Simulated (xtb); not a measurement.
CH2F2, triplet, at the geometry of the source list (a higher spin typed on purpose: for a closed-shell molecule this is an excited state); xtb with GFN2-xTB with ALPB(water).

This input is right and runs as meant.

Input for xtb:
```
$ xtb mol.xyz --gfn 2 --chrg 0 --uhf 2 --alpb water --json

# file mol.xyz
5

F     -1.06630000    -0.74440000    -0.06750000
C     -0.00230000     0.07460000     0.00820000
F      1.10940000    -0.67610000    -0.08880000
H     -0.00830000     0.57280000     0.98710000
H     -0.03250000     0.77310000    -0.83900000
```

It converges to -12.07424 Eh.

Edit:
```diff
-$ xtb mol.xyz --gfn 2 --chrg 0 --uhf 2 --alpb water --json
+$ xtb mol.xyz --gfn 2 --chrg 0 --uhf 2 --alpb water --optimise --json
```

Q: What happens when this is run?

A: An option is misspelt. The program ignores the option; the run is otherwise unchanged.

Edit:
```diff
-$ xtb mol.xyz --gfn 2 --chrg 0 --uhf 2 --alpb water --json
+$ xtb mol.xyz --gfn 2 --chrg 1 --uhf 2 --alpb water --json
```

Q: What happens when this is run?

A: The charge was typed as 1. The run ends without an error, but with the wrong result: -12.11349 Eh against -12.07424 Eh for the correct input (-24.63 kcal/mol). Signs: gap 14.03 eV in place of 0.48 eV; gradient norm 0.075 Eh/bohr in place of 0.919 Eh/bohr.

Edit:
```diff
-$ xtb mol.xyz --gfn 2 --chrg 0 --uhf 2 --alpb water --json
+$ xtb mol.xyz --gfn 3 --chrg 0 --uhf 2 --alpb water --json
```

Q: Predict the outcome of the edited job.

A: --gfn 3 names no method. The program accepts it and gives the same energy as the correct input, -12.07424 Eh, so here the slip does no harm.

Edit:
```diff
-$ xtb mol.xyz --gfn 2 --chrg 0 --uhf 2 --alpb water --json
+$ xtb mol.xyz --gfn 2 --chrg 0 --uhf 3 --alpb water --json
```

Q: What does the program do after this edit?

A: --uhf was given the multiplicity, not the number of unpaired electrons. The program accepts it and gives the same energy as the correct input, -12.07424 Eh, so here the slip does no harm.
